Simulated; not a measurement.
Basis-set extrapolation for CH3NOS, SMILES `NC(=O)S` (PBE0-D4/def2-TZVP geometry, frozen core, the Gaussian-basis code of the program). Multiplicity 1, RHF reference.

|  | def2-TZVPP | def2-QZVPP |
| --- | --- | --- |
| HF | -566.556896 | -566.576029 |
| MP2 correlation | -0.772284 | -0.832422 |
| CCSD(T) correlation | -0.830627 | not run |

Energies in hartree. Use E(X) = E(∞) + A·exp(−7.88·√X) for Hartree–Fock and E(X) = E(∞) + B·X^(−2.97) for correlation, with X = 3 and 4, and add CCSD(T) minus MP2 of the smaller set to the MP2 limit.

Question: What is the CCSD(T) energy at the basis-set limit?

Answer: HF limit: -566.576029 + (-0.019133) × 0.13774 = -566.57866. MP2 limit: -0.832422 + (-0.060138) × 0.74074 = -0.87697. Higher-order term: -0.830627 − (-0.772284) = -0.05834. Total: -567.51397 hartree, 3.44 eV below CCSD(T)/def2-TZVPP.

Wall times of runs on this molecule (7 atoms): PBE0-D4/def2-TZVPP single point, 2.1 s; PBE0-D4/def2-TZVP vibrational analysis, 62 s. They ran on 2 threads of Arm Neoverse V2. The hosts were shared with other jobs. The program was a development build.
